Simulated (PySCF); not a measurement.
Isomers of C3H6O. Gas-phase values, no solvent. One relaxed conformer stands for each flexible species; it need not be the lowest. Strings in code marks are SMILES.

A: `CCC=O` (C–C–C–O torsion 124°)
B: `C(C)(=O)C`
C: `C=COC` (C–C–O–C torsion 0°)
D: `C=CCO` (C–C–C–O torsion -128°, C–C–O–H torsion -169°)

**Question.** Order them by HOMO (lowest first) at the level PBE-D3(BJ)/def2-TZVP // B3LYP-D3(BJ)/def2-TZVP in PySCF.

**Answer.** D (-6.13 eV), A (-5.79 eV), B (-5.60 eV), C (-5.51 eV)
